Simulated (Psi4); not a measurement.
# wB97M-V/cc-pwCVQZ (density fitting, sweep point 8) run of BCl (SMILES [B]Cl)

Aim: the vertical electron affinity of BCl at wB97M-V/cc-pwCVQZ (density fitting, sweep point 8), from 2 runs. 

The results are computed with Psi4 1.11.

**1. The system as given**

The species is BCl (2 atoms), meant as a singlet with charge 0. SMILES: `[B]Cl`. The coordinates come from a PBE0-D4/def2-TZVP relaxation.

Bond lengths: B1–Cl2 1.718 Å.

**2. A single-point energy at wB97M-V/cc-pwCVQZ (density fitting, sweep point 8)**

The input, input.dat:

```
memory 1600 MB

molecule geom {
  B      0.00000000     0.00000000    -0.13163832
  Cl     0.00000000     0.00000000     3.11462770
  units au
  symmetry c1
}

set basis cc-pwCVQZ
set puream true
set scf_type df
set dft_radial_points 99
set dft_spherical_points 590

energy("wb97m-v")
print_variables()
```

Started as:

```console
$ psi4 -i input.dat -o output.dat -n 1
```

output.dat:

```text
[...]
  Running in c1 symmetry.
[...]
  Nuclear repulsion =   26.183929313346905
[...]
  Multiplicity = 1
[...]
  Nalpha       = 11
  Nbeta        = 11
[...]
    Number of basis functions: 193
[...]
   @DF-RKS iter   1:  -484.97676736786525   -4.30646e-01   1.24979e-03 ADIIS/DIIS
[...]
   @DF-RKS iter   6:  -484.98950383521804   -8.22005e-07   8.46221e-07 DIIS
[...]
    Orbital Energies [Eh]
    ---------------------
    Doubly Occupied:
       1A   -101.914561     2A     -9.691915     3A     -7.392071
       4A     -7.390031     5A     -7.390031     6A     -7.009158
       7A     -1.007812     8A     -0.613452     9A     -0.489617
      10A     -0.489617    11A     -0.356367
[...]
  @DF-RKS Final Energy:  -484.98950383521804
   => Energetics <=
    Nuclear Repulsion Energy =             26.1839293133469049
    One-Electron Energy =                -719.4637249297419430
    Two-Electron Energy =                 232.8078991141152017
    DFT Exchange-Correlation Energy =     -24.6099799395079799
    Empirical Dispersion Energy =           0.0000000000000000
    VV10 Nonlocal Energy =                  0.0923726065698481
    Total Energy =                       -484.9895038352179881
[...]
 Multipole Moments:
 ------------------------------------------------------------------------------------
     Multipole            Electronic (a.u.)      Nuclear  (a.u.)        Total (a.u.)
 ------------------------------------------------------------------------------------
 L = 1.  Multiply by 2.5417464519 to convert [e a0] to [Debye]
 Dipole X            :         -0.0000000            0.0000000           -0.0000000
 Dipole Y            :          0.0000000            0.0000000            0.0000000
 Dipole Z            :         -0.2662847            0.8694190            0.6031343
 Magnitude           :                                                    0.6031343
[...]
```

Wall time 36 s (1 thread of Intel Xeon Platinum 8488C (Sapphire Rapids), shared host); peak memory 1.1 GiB.

**3. The doublet anion at the same level**

The input, calc.inp:

```
memory 1.6 GB

molecule molecule1 {
  -1 2
  B      0.00000000     0.00000000    -0.13163832
  Cl     0.00000000     0.00000000     3.11462770
  units au
  symmetry c1
}

set globals {
  basis                cc-pwCVQZ
  reference            uks
  puream               true
  scf_type             df
  dft_radial_points    99
  dft_spherical_points 590
  maxiter              100
}

E, wfn = energy("wb97m-v", return_wfn=True)
print_variables()
```

Started as:

```console
$ psi4 calc.inp calc.out -n 1
```

calc.out:

```text
[...]
  Running in c1 symmetry.
[...]
  Nuclear repulsion =   26.183929313346905
[...]
  Multiplicity = 2
[...]
  Nalpha       = 12
  Nbeta        = 11
[...]
    Number of basis functions: 193
[...]
   @DF-UKS iter   1:  -484.88603170593359   -3.39910e-01   1.95740e-03 ADIIS/DIIS
[...]
   @DF-UKS iter   8:  -484.97159865749825   -2.11101e-07   3.65666e-07 DIIS
[...]
   @S^2 Observed:                7.522192060E-01
[...]
    Orbital Energies [Eh]
    ---------------------
    Alpha Occupied:
       1A   -101.661671     2A     -9.439231     3A     -7.139442
       4A     -7.137982     5A     -7.137299     6A     -6.698575
       7A     -0.758731     8A     -0.365629     9A     -0.254791
      10A     -0.250332    11A     -0.106260    12A      0.025039
    Alpha Virtual:
      13A      0.238447    14A      0.277378    15A      0.377863
      16A      0.378480    17A      0.383598    18A      0.394365
      19A      0.498869    20A      0.505739    21A      0.506004
      22A      0.523223    23A      0.524484    24A      0.602530
      25A      0.608390    26A      0.693275    27A      0.693998
[...]
  @DF-UKS Final Energy:  -484.97159865749825
   => Energetics <=
    Nuclear Repulsion Energy =             26.1839293133469049
    One-Electron Energy =                -725.0678827127890145
    Two-Electron Energy =                 238.5218248071922176
    DFT Exchange-Correlation Energy =     -24.7043971018413764
    Empirical Dispersion Energy =           0.0000000000000000
    VV10 Nonlocal Energy =                  0.0949270365930423
    Total Energy =                       -484.9715986574982480
[...]
 Multipole Moments:
 ------------------------------------------------------------------------------------
     Multipole            Electronic (a.u.)      Nuclear  (a.u.)        Total (a.u.)
 ------------------------------------------------------------------------------------
 L = 1.  Multiply by 2.5417464519 to convert [e a0] to [Debye]
 Dipole X            :         -0.0000000            0.0000000           -0.0000000
 Dipole Y            :         -0.0000000            0.0000000           -0.0000000
 Dipole Z            :          1.5011888            0.8694190            2.3706078
 Magnitude           :                                                    2.3706078
[...]
```

Wall time 51 s (1 thread of Intel Xeon Platinum 8488C (Sapphire Rapids), shared host); peak memory 1.1 GiB.

**4. Results**

Level: wB97M-V/cc-pwCVQZ (density fitting, sweep point 8).

| quantity | value |
| --- | --- |
| singlet BCl: total energy | -484.98950 Eh |
| singlet BCl: dipole moment | 1.53 D |
| singlet BCl: HOMO energy | -9.70 eV |
| singlet BCl: LUMO energy | 0.24 eV |
| singlet BCl: HOMO–LUMO gap | 9.94 eV |
| doublet anion: total energy | -484.97160 Eh |
| doublet anion: HOMO energy (highest over α and β) | 0.68 eV |
| doublet anion: LUMO energy (lowest over α and β) | 6.49 eV |
| doublet anion: ⟨S²⟩ | 0.752 |
| vertical electron affinity (to the doublet anion) | -0.487 eV |

In words: The anion lies 0.49 eV (47.0 kJ/mol) above the neutral: the electron isn't bound at this level, and such a value depends on the basis. Without diffuse functions anions come out too high. The HOMO (doublet anion) lies at positive energy, 0.68 eV; only total energies tell whether the electron is bound.
